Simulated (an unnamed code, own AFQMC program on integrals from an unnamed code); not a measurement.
Integrals from the unnamed code, then the random walk in our own AFQMC program.

```yaml
crystal:
  periodic: [false, false, false]
  atoms:
    - {symbol: C, position_ang: [-1.556273, -1.323472, -0.840196]}
    - {symbol: C, position_ang: [-0.044784, -1.388021, -1.029720]}
    - {symbol: Ga, position_ang: [0.999233, 0.009855, -0.110663]}
    - {symbol: C, position_ang: [2.920851, 0.381839, -0.074422]}
    - {symbol: O, position_ang: [0.058128, 1.180459, 0.886243]}
    - {symbol: Si, position_ang: [-1.385374, 1.699153, 1.475096]}
    - {symbol: H, position_ang: [-1.976233, -0.372263, -1.203296]}
    - {symbol: H, position_ang: [-2.072870, -2.132289, -1.383083]}
    - {symbol: H, position_ang: [-1.842102, -1.413231, 0.219638]}
    - {symbol: H, position_ang: [0.223635, -1.334651, -2.100291]}
    - {symbol: H, position_ang: [0.355717, -2.359871, -0.688524]}
    - {symbol: H, position_ang: [3.271652, 0.411901, 0.968730]}
    - {symbol: H, position_ang: [3.509882, -0.363032, -0.627844]}
    - {symbol: H, position_ang: [3.109343, 1.375592, -0.510400]}
    - {symbol: H, position_ang: [-2.320120, 2.106665, 0.375015]}
    - {symbol: H, position_ang: [-2.071620, 0.635815, 2.280744]}
    - {symbol: H, position_ang: [-1.179095, 2.885540, 2.362985]}
basis:
  gaussian: {orbitals: def2-SVP}
magnetization: {spin_polarized: false}
correlation: {method: ccsd_t, electrons: outside_noble_gas, hamiltonian_folder: ham}
```

```sh
$ dft run in.yaml --threads 1 --pin off --events-out ev --progress --plain --max-ram 24576MiB --backend cuda --devices 0, --max-vram 18GiB
```

Options of the walk:

```
--method phaseless --trial cisd --walkers 800 --populations 20 --least-time 60 --time-step 0.005 --steps-per-block 50 --equilibration-blocks 28 --max-blocks 4000 --target-error 0.00036 --factor-cut 1e-05 --seed 6175 --release-times 0.21,0.42,0.63,0.9 --release-step 0.03 --release-every 5 --taylor-order 6
```

Times are imaginary, in 1/Eh. The walk had a cap of 243 s. With eight or more populations the least sampling time is a fifth of least-time, and the error comes from their spread. Filled inner d shells are frozen with the cores.

afqmc prints:

```
orbitals 138  electrons 18 18  factors 1216 of 1623
reference energy -2406.64543715 Eh
CCSD correlation -0.86132183 Eh in 11 cycles, weight of the determinant in the CISD state 0.7413
energy of the start -2407.506752 Eh
 block  time / (1/Eh)  mean weight  energy / Eh
     1     0.250  1.0002  -2407.460639
     2     0.500  0.9985  -2407.479995
     3     0.750  0.9989  -2407.496979
     4     1.000  0.9984  -2407.507200
     5     1.250  0.9987  -2407.515942
     9     2.250  0.9997  -2407.524294
    15     3.750  1.0011  -2407.524336
    23     5.750  1.0003  -2407.531536
    31     7.750  0.9993  -2407.531694
    33     8.250  1.0000  -2407.541875
    39     9.750  0.9989  -2407.532346
    47    11.750  0.9997  -2407.528507
    55    13.750  1.0001  -2407.535101
    63    15.750  1.0002  -2407.526296
    71    17.750  1.0001  -2407.530938
    79    19.750  1.0002  -2407.534577
    87    21.750  0.9993  -2407.532872
    95    23.750  1.0008  -2407.532346
   103    25.750  1.0003  -2407.529488
   107    26.750  0.9993  -2407.524043
   111    27.750  0.9993  -2407.532419
   119    29.750  0.9998  -2407.535347
error from the spread of 20 populations
released: time / (1/Eh)  energy / Eh  error  mean overlap
  0.21  -2407.532616  0.001125  0.9976
  0.42  -2407.534202  0.001303  0.9878
  0.63  -2407.536526  0.001556  0.9632
  0.90  -2407.534923  0.001653  0.9651
energy -2407.532231 +/- 0.000711 Eh
(rows thinned)
```

The run passed its tests (sampling time, drift between the halves within three errors, error under three times the target), which doesn't prove that it has relaxed, ending at its cap on processor time. The second half of the sampling lies above the first by 1.6 errors of their difference, so the energy may still be moving and its error bar be too small.

Against this walk (error 19.4 meV) on the same determinant: CCSD(T) 59.9 meV higher. The error is statistical and leaves out the bias of the constraint. None of these is a sure reference here. The released energies get too noisy after the second time (errors over twice the walk's own, or jumping) (meV from the phaseless value at times in 1/Eh: -10 ± 31 at 0.21, -54 ± 35 at 0.42, -117 ± 42 at 0.63, -73 ± 45 at 0.90), so they give no level.

Cautions: constraint bias not in the error; error above the target (19.4 against 9.8 meV); no relativity below Rb; no spin-orbit coupling; inner d shell frozen.

The walk took 4.1 min on 1 × NVIDIA H100 80GB HBM3 with 2 threads of AMD EPYC 7R13 Processor (Zen 3) (shared host) (the card was shared). The log's last line is the phaseless energy.
